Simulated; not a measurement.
HMgSi, doublet in 6-31G: errors against full CI

Geometry: a point of a stretch scan, not a stationary point.

```xyz
3

Si    0.0000    0.0000    5.3439
Mg    0.0000    0.0000   -1.8171
H     0.0000    0.0000   -3.5268
```

Basis 6-31G. Only valence electrons are correlated (noble-gas cores frozen), which leaves 7 electrons in 18 orbitals. R marks a restricted (for open shells ROHF) determinant, U an unrestricted one. Active spaces: valence = (7e, 9o) chosen from the atoms' valence shells; pair = (3e, 3o) about the gap. The metal's outer-core shells are frozen, which leaves out core–valence correlation.

Full CI is exact within this basis and frozen core; it isn't the basis-set limit. The frozen core follows each run's orbitals, which can shift R against U totals by a few meV.

Unrestricted rows (U) aren't spin-pure: their determinants' ⟨S²⟩ exceeds S(S+1) by up to 1.01, so they mix in states of higher spin.

The R cluster runs have T1 = 0.374 on a determinant 1.60 eV above the lowest RHF solution, too large to trust, so RMP2, RCCSD, RCCSD(T), RCCSDT(Q), RCCSDT aren't compared. BCCD(T) turns its orbitals far from the restricted determinant (T1 = 0.376 for the singles of that rotation), so its spin and state can't be checked, and it isn't compared. The determinant has the irrep B1, whose lowest full-CI state lies within 3 meV of the A2 state that serves as the reference; occupations given are those of the former.

```
UHF ⟨S²⟩                          : 1.760
T1 diagnostic (RCCSD)             : 0.3741
largest doubles amplitude (RCCSD) : 0.112
T1 diagnostic (UCCSD)             : 0.0182
```

```
                   level  E − E(full CI) (kcal/mol)  share of correlation (%)  wall time
                    RHF†                      67.59                         –          –
                     UHF                      29.75                     71.50          –
                    UMP2                      11.54                     88.94          –
                   UCCSD                       0.39                     99.63          –
                UCCSD(T)                       0.12                     99.88      3.5 s
                  UCCSDT                      -0.04                    100.04          –
               UCCSDT(Q)                      -0.04                    100.04      5.5 s
                 UCCSDTQ                      -0.04                    100.04       44 s
     CASSCF (pair space)                      30.42                     70.86          –
     NEVPT2 (pair space)                      12.08                     88.42      1.1 s
     MRCISD (pair space)                       1.53                     98.53          –
   MRCISD+Q (pair space)                      -0.33                    100.31      1.2 s
  CASSCF (valence space)                       8.69                     91.67          –
  NEVPT2 (valence space)                       3.46                     96.69      2.9 s
  MRCISD (valence space)                       0.12                     99.88          –
MRCISD+Q (valence space)                       0.00                    100.00      4.2 s
```

A dagger marks rows that describe another state than the reference (another or a broken symmetry, a higher spin or other natural occupations), so the difference holds a gap between states beside the method's error.

The correlation energy at full CI, counted from the determinant under the R cluster runs, is -4.526 eV. That run took 19 s on 1 thread of INTEL XEON PLATINUM 8581C, shared host over 622,720 determinants.

Run but not shown, since their state, orbitals or frozen core can't be matched to the reference's or they repeat it: RMP2, CISD, RCCSD, RCCSD(T), BCCD(T), RCCSDT, CISDTQ, RCCSDT(Q).

Times hold each run's SCF and search for its determinant on a shared host, so for small cases they say little of a method's own cost; they ran on 1 thread of INTEL XEON PLATINUM 8581C. Some runs computed forces too.

More than 5 meV below full CI, which no variational method can be: MRCISD+Q (pair space).

The full-CI state has the irrep A2 of C2v, in the program's axes (one component, if the state is degenerate).

Natural occupations of full CI about the gap: 1.951 1.946 1.029 0.997 0.960 0.037 0.032 0.013 0.013 0.006; effectively unpaired electrons, Σ n²(2−n)², 3.03. No single determinant describes this state well, so single-reference rows can miss without a flag.

Hardware used for the timed runs behind this: one thread of Intel Xeon Platinum 8581C. The machines were shared, and the program was a development build.
